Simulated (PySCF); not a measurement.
Gas-phase reaction: 2 SiH₂Cl + H₃SiOH + HOCl = O₂ + 3 SiH₃Cl

Computed with PySCF and rigid-rotor harmonic-oscillator thermochemistry at 1 bar. † marks an energy on the PBE0/def2-TZVP geometry and frequencies. CCSD(T) freezes the core. Open shells (unrestricted): SiH₂Cl (multiplicity 2), O₂ (multiplicity 3); the rest are closed-shell singlets. B3LYP is the form with VWN-RPA correlation. SiH₂Cl, H₃SiOH: computed as isolated molecules; such fragments, hydroxides, amides, oligomers or adducts are transient or little studied in the gas. CCSD(T) isn't extrapolated to the basis-set limit; its ΔH°(298 K) is -174.2 kJ in def2-SVP and -121.1 kJ in def2-TZVPP. The harmonic model lacks anharmonicity and excited electronic states, which grow with temperature; levels with a mode under 35 cm⁻¹ are left out. Internal rotation in H₃SiOH is treated as a harmonic vibration of one conformer, which makes the entropy rough.

ΔH° and ΔS° at 298 K: B3LYP/def2-TZVP† -129 kJ, -61 J/K; BLYP/def2-TZVP† -125 kJ, -61 J/K; CCSD(T)/def2-SVP† -174 kJ, -61 J/K; HF/def2-TZVP† -149 kJ, -61 J/K; M06-2X/def2-TZVP† -106 kJ, -61 J/K.

Q: With the heat capacities included, give log10 K (1 bar) at 600, 800, 1200, 1800, 2000 K from B3LYP/def2-TZVP†, BLYP/def2-TZVP†, CCSD(T)/def2-SVP†, HF/def2-TZVP†, M06-2X/def2-TZVP†.

A: 
```tsv
T (K)	B3LYP/def2-TZVP†	BLYP/def2-TZVP†	CCSD(T)/def2-SVP†	HF/def2-TZVP†	M06-2X/def2-TZVP†
600	8.0	7.6	11.9	9.7	6.0
800	5.1	4.9	8.1	6.5	3.6
1200	2.3	2.2	4.3	3.2	1.4
1800	0.5	0.4	1.9	1.1	-0.1
2000	0.2	0.1	1.4	0.7	-0.4
```
